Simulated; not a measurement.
Relaxing AlPt2

All numbers below come from DFT PBE, scalar-relativistic, plane waves, PAW. Cutoff 420 eV, Γ-centred k mesh, Gaussian smearing, no spin polarisation in the final step.

AlPt2 was placed on the rutile structure type (P4_2/mnm, No. 136), with Al in place of Ti, Pt in place of O, at a guessed volume.

```
Al Pt
1.0
     5.19779    0.00000    0.00000
     0.00000    5.19779    0.00000
     0.00000    0.00000    3.34790
Al Pt
2 4
Direct
  0.00000 0.00000 0.00000
  0.50000 0.50000 0.50000
  0.30600 0.30600 0.00000
  0.19400 0.80600 0.50000
  0.69400 0.69400 0.00000
  0.80600 0.19400 0.50000
```

Cell and atoms relax at zero pressure; the relaxation can't lower the symmetry of the start. After a coarse first stage the cell is made exact in the group found at 0.06 Å.

The zero of energy is the elements' standard structures at the same level; no fitted shifts are applied.

**Question.** What does it relax into?

**Answer.** It keeps P4_2/mnm (No. 136). The result has the rutile structure. Conventional cell: a = 5.344 Å, c = 3.985 Å. Around Al lie 6 Pt at 2.37–2.44 Å; around Pt lie 3 Al at 2.37–2.44 Å and 1 Pt at 2.81 Å.

```
Al Pt
1.0
     5.34412    0.00000    0.00000
     0.00000    5.34412    0.00000
     0.00000    0.00000    3.98498
Al Pt
2 4
Direct
  0.00000 0.00000 0.00000
  0.50000 0.50000 0.50000
  0.31423 0.31423 0.00000
  0.18577 0.81423 0.50000
  0.68577 0.68577 0.00000
  0.81423 0.18577 0.50000
```

**Question.** What are its volume, energy, density and gap?

**Answer.** The volume per atom is 18.97 Å³, the density is 12.17 g/cm³ and the energy over the elements is -0.02 eV/atom. The gap on the 8×8×10 mesh is 0 eV (a metal).

The final run used a 8×8×10 mesh on its 6-atom cell and 0.10 eV smearing. The k mesh leaves about 4 meV/atom of noise in metals. Spin–orbit coupling is left out. A structure relaxed within its symmetry needn't be a true minimum. The steps took of the order of 3 core-minutes in all.